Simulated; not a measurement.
Born–Oppenheimer molecular dynamics of BFH$_{5}$P (8 atoms, charge 0, multiplicity 1). It starts at the highest image of a converged band, a first-order saddle point between two minima.

The calculation used RKS PBE-D4/def2-SVP.

```yaml
ensemble: NVE (velocity Verlet)
time_step: 0.5 fs
steps_asked: 200
starting_velocities_drawn_for: 300 K
seed: 3410
```

First frame:

```xyz
8
Properties=species:S:1:pos:R:3
B 0.173 -0.287 0.217
H -0.388 0.361 1.210
H 1.320 0.110 0.299
F -0.558 -0.207 -0.933
P 0.569 -2.301 0.881
H -0.760 -2.854 0.748
H 0.825 -2.477 -0.523
H -0.398 -0.766 1.278
```

Task: What does the run give?

Result: All steps were run.

```
steps done                                               : 200
time covered                                             : 100 fs
mean temperature over the second half                    : 994 K
spread of the potential energy over the second half      : 4.4 meV per atom
mean potential energy of the second half above the start : -67.2 meV per atom
```

The conserved energy stayed within 0.058 meV per atom of its start (net change -0.013 meV per atom), so the integration is sound. The kinetic energy rose, since the run started high on the potential surface and went downhill. It ends in pieces (BFH2 + H3P), so much of that is their flight and rotation, not heat. A run of 0.1 ps of so small a system gives no equilibrium averages. The orbitals stay closed-shell, which can raise the energy where a bond breaks towards radicals; this wasn't checked here.

Task: What happens to the structure?

Result: Between its relaxed ends the band would form B1–P5, H2–H8 and break B1–H2, P5–H8. These pairs go: B1–P5 2.16 → 4.96 Å, H2–H8 1.13 → 4.33 Å, B1–H2 1.31 → 1.23 Å, P5–H8 1.86 → 1.45 Å. In the last frame they stand as before the step (other bonds may differ from the relaxed reactants and products). Also parted: B1–H8 1.30 → 3.80 Å. It ends as BFH2 + H3P. Pairs count as bonded within 1.25 times the sum of covalent radii (0.12 Å more for H–H). This is one draw of velocities; another would differ in detail.

Task: How do temperature and energy run in time?

Result: 
```tsv
time (fs)	T (K)	potential energy less start (eV)	conserved less start (meV/atom)
0	300	0.000	0.00
3	254	0.036	0.03
6	240	0.047	0.03
9	286	0.011	0.02
12	383	-0.064	0.02
15	518	-0.169	0.00
18	622	-0.250	-0.01
21	647	-0.269	-0.01
24	612	-0.241	0.04
27	693	-0.305	-0.01
30	701	-0.311	0.01
33	711	-0.319	0.01
36	712	-0.319	0.00
39	687	-0.300	0.05
42	830	-0.411	-0.02
45	871	-0.443	0.03
48	947	-0.502	-0.02
51	917	-0.478	0.01
54	895	-0.461	0.04
57	996	-0.540	-0.02
60	1004	-0.546	0.03
63	1044	-0.577	-0.03
66	970	-0.519	0.03
69	952	-0.505	0.03
72	1019	-0.558	-0.02
75	1017	-0.555	0.04
78	1080	-0.605	-0.04
81	980	-0.527	0.04
84	991	-0.536	0.01
87	1024	-0.562	-0.01
90	1023	-0.560	0.02
93	1039	-0.573	-0.02
96	948	-0.502	0.05
99	990	-0.535	0.00
```

The run took 2.5 min on 1 thread of Intel(R) Xeon(R) 6975P-C (Granite Rapids) (shared host), peak memory 0.14 GiB.
